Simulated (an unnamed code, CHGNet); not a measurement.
For antifluorite Na2Se, the machine-learned potential CHGNet-r²SCAN (trained on r²SCAN data) gives:

```
Quantity                                Result
------------------------------  --------------
equilibrium lattice constant a         6.770 Å
enthalpy of formation           -1.247 eV/atom
```

Problem. What does PBE0 (PAW; the unnamed code) give for the same quantities?

Solution. 
- lattice constant a: 6.800 Å (goes up by 0.4 %)
- formation enthalpy: -1.199 eV/atom (moves by +0.048 eV/atom)

Changes are worked out from the printed values.

Unless a cell is named, each level is at its own relaxed cell (CHGNet-r²SCAN 25.86, PBE0 26.20 Å³/atom).

The unnamed code's density-functional and Hartree–Fock values are scalar-relativistic unless marked +SOC, with PAW data made under PBE.
